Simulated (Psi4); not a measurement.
# BH5O (B(H2O)H3) at MP2/aug-cc-pCVDZ (density fitting for correlation)

What is the vertical singlet–triplet gap of BH5O (B(H2O)H3) at MP2/aug-cc-pCVDZ (density fitting for correlation)? 

The calculation is run with Psi4 1.11.

### 1 The system as given

The species is BH5O (7 atoms), meant as a singlet with charge 0. As SMILES, `[H]B([H])([H])<-O`. The coordinates come from a GFN2-xTB relaxation.

Bond lengths: B1–O2 1.700 Å, O2–H3 0.963 Å, O2–H4 0.962 Å, B1–H5 1.182 Å, B1–H6 1.191 Å, B1–H7 1.182 Å. Angles: B1–O2–H3 102.2°, B1–O2–H4 102.2°, O2–B1–H5 103.7°, O2–B1–H6 104.3°, O2–B1–H7 103.7°, H3–O2–H4 109.6°, H5–B1–H6 114.2°, H5–B1–H7 114.8°, H6–B1–H7 114.2°.

### 2 A single-point energy at MP2/aug-cc-pCVDZ (density fitting for correlation)

Contents of bh5o.in:

```
memory 1600 MB

molecule {
  0 1
  B
  O 1 R2
  H 2 R3 1 A3
  H 2 R4 3 A4 1 D4
  H 1 R5 2 A5 4 D5
  H 1 R6 5 A6 2 D6
  H 1 R7 5 A7 6 D7

  R2 = 1.7003
  R3 = 0.962776
  A3 = 102.19607
  R4 = 0.962493
  A4 = 109.56008
  D4 = 107.86434
  R5 = 1.182201
  A5 = 103.69962
  D5 = 64.22196
  R6 = 1.191251
  A6 = 114.22122
  D6 = 112.80721
  R7 = 1.182121
  A7 = 114.84478
  D7 = 134.7818
  no_reorient
  no_com
}

set scf_type pk
set freeze_core true
set mp2_type df

energy_value, wavefunction = energy('mp2/aug-cc-pCVDZ', return_wfn=True)
```

Command:

```bash
$ psi4 bh5o.in bh5o.out -n 1
```

bh5o.out:

```text
[...]
  Running in c1 symmetry.
[...]
  Nuclear repulsion =   38.322879347361798
[...]
  Multiplicity = 1
[...]
  Nalpha       = 9
  Nbeta        = 9
[...]
    Number of basis functions: 99
[...]
   @RHF iter   1:  -102.35602341787036   -6.78423e-01   3.88533e-03 ADIIS/DIIS
[...]
   @RHF iter  11:  -102.43818352873348   -2.08900e-12   2.55942e-09 DIIS
[...]
    Orbital Energies [Eh]
    ---------------------
    Doubly Occupied:
       1A    -20.671381     2A     -7.561082     3A     -1.459715
       4A     -0.822239     5A     -0.750552     6A     -0.664256
       7A     -0.566928     8A     -0.441025     9A     -0.434250
[...]
  @RHF Final Energy:  -102.43818352873348
   => Energetics <=
    Nuclear Repulsion Energy =             38.3228793473617984
    One-Electron Energy =                -214.7792704688636150
    Two-Electron Energy =                  74.0182075927683343
    Total Energy =                       -102.4381835287334752
[...]
 Multipole Moments:
 ------------------------------------------------------------------------------------
     Multipole            Electronic (a.u.)      Nuclear  (a.u.)        Total (a.u.)
 ------------------------------------------------------------------------------------
 L = 1.  Multiply by 2.5417464519 to convert [e a0] to [Debye]
 Dipole X            :          0.1398178           -0.7155452           -0.5757274
 Dipole Y            :          0.0911084           -0.4698746           -0.3787662
 Dipole Z            :          2.2129567           -0.7422208            1.4707359
 Magnitude           :                                                    1.6241890
[...]
```

It took 3.6 s on 1 thread of Intel Xeon Platinum 8488C (Sapphire Rapids), shared host; peak memory 0.39 GiB.

### 3 The triplet at the same level

Contents of calc.dat:

```
memory 1600 MB

molecule molecule1 {
  0 3
  B
  O 1 1.7003
  H 2 0.962776 1 102.19607
  H 2 0.962493 3 109.56008 1 107.86434
  H 1 1.182201 2 103.69962 4 64.22196
  H 1 1.191251 5 114.22122 2 112.80721
  H 1 1.182121 5 114.84478 6 134.7818
  units angstrom
  no_reorient
  no_com
}

set {
  reference   rohf
  scf_type    pk
  freeze_core true
  mp2_type    df
}

result, w = energy("mp2/aug-cc-pCVDZ", return_wfn=True)
```

Command:

```bash
$ psi4 -i calc.dat -o calc.out -n 1
```

calc.out:

```text
[...]
  Running in c1 symmetry.
[...]
  Nuclear repulsion =   38.322879347361798
[...]
  Multiplicity = 3
[...]
  Nalpha       = 10
  Nbeta        = 8
[...]
    Number of basis functions: 99
[...]
   @ROHF iter   1:  -102.07808620021680   -4.00486e-01   2.95286e-03 DIIS
[...]
   @ROHF iter  15:  -102.19046503318938   -6.05382e-12   4.19991e-09 DIIS
[...]
    Orbital Energies [Eh]
    ---------------------
    Doubly Occupied:
       1A    -20.697637     2A     -7.717485     3A     -1.484962
       4A     -0.840194     5A     -0.820627     6A     -0.695929
       7A     -0.627533     8A     -0.553685
    Singly Occupied:
       9A     -0.420420    10A     -0.043126
[...]
  @ROHF Final Energy:  -102.19046503318938
   => Energetics <=
    Nuclear Repulsion Energy =             38.3228793473617984
    One-Electron Energy =                -213.2890425672515278
    Two-Electron Energy =                  72.7756981867003390
    Total Energy =                       -102.1904650331893833
[...]
 Multipole Moments:
 ------------------------------------------------------------------------------------
     Multipole            Electronic (a.u.)      Nuclear  (a.u.)        Total (a.u.)
 ------------------------------------------------------------------------------------
 L = 1.  Multiply by 2.5417464519 to convert [e a0] to [Debye]
 Dipole X            :          1.1498529           -0.7155452            0.4343077
 Dipole Y            :          0.7423995           -0.4698746            0.2725248
 Dipole Z            :         -0.7434970           -0.7422208           -1.4857178
 Magnitude           :                                                    1.5717030
[...]
```

Wall time 3.9 s (1 thread of Intel Xeon Platinum 8488C (Sapphire Rapids), shared host); peak memory 0.37 GiB.

### 4 Results

Level: MP2/aug-cc-pCVDZ (density fitting for correlation), 2 core orbitals frozen.

| quantity | value |
| --- | --- |
| singlet: total energy | -102.77050 Eh |
| singlet: HOMO energy (Hartree–Fock orbitals) | -11.82 eV |
| singlet: LUMO energy (Hartree–Fock orbitals) | 0.55 eV |
| singlet: HOMO–LUMO gap (Hartree–Fock orbitals) | 12.37 eV |
| singlet: correlation energy (2 core orbitals frozen) | -332.3 mEh |
| triplet: total energy | -102.52062 Eh |
| triplet: correlation energy (2 core orbitals frozen) | -330.2 mEh |
| vertical energy of the triplet above the singlet | 6.799 eV |

At this shape the triplet lies 6.80 eV (157 kcal/mol) above the singlet.
